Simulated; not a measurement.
# C₃H₅FS, SMILES CC1(F)CS1: a comparison of dispersion corrections

Computed with the program's Python interface.

The script, `run_disp.py`:
```python
'''Size of D3 and D4 in C3H5FS.'''

import dft as az
from rdkit import Chem
from rdkit.Chem import AllChem

# a force-field geometry from the SMILES
rd = Chem.AddHs(Chem.MolFromSmiles('CC1(F)CS1'))
AllChem.EmbedMolecule(rd, randomSeed=505)
AllChem.UFFOptimizeMolecule(rd)
system = az.Crystal.molecule()
for atom, xyz in zip(rd.GetAtoms(), rd.GetConformer().GetPositions()):
    system = system.atom(atom.GetSymbol(), xyz.round(5).tolist())

job = (
    system.calculation()
    .basis(gaussian='def2-SVP')  # the orbital basis, by name
    .scf(lower_state_search='light')
)
for name in ['b3lyp', 'pbe0']:
    for correction in ('d3bj', 'd4'):
        rep = job.functional(name, dispersion=correction).run().report
        print(f'{name:8s} {correction:5s} total {rep["free_energy_ev"]:.5f} eV, of which dispersion {1000 * rep["dispersion"]["energy"]["ev"]:.2f} meV')
```

```console
$ python run_disp.py
b3lyp    d3bj  total -16737.00607 eV, of which dispersion -369.60 meV
b3lyp    d4    total -16736.97061 eV, of which dispersion -334.14 meV
pbe0     d3bj  total -16726.28731 eV, of which dispersion -181.19 meV
pbe0     d4    total -16726.27841 eV, of which dispersion -172.30 meV
```

Reading the output:
- These settings explore the input space; basis and method may be short of convergence.
- The geometry is a force-field or estimated start, not a minimum of this method, and the basis set is short of its limit. D4 holds the three-body term, and d3bj doesn't.
- b3lyp holds the VWN-RPA fit, as in Gaussian; the form of ORCA and Turbomole is b3lyp5.
- Wall time of the script: 9.8 s on 1 thread of Arm Neoverse V2, with other jobs on the host, peak memory 0.3 GiB.

(Lines on the test bed's own set-up are left out of the output.)
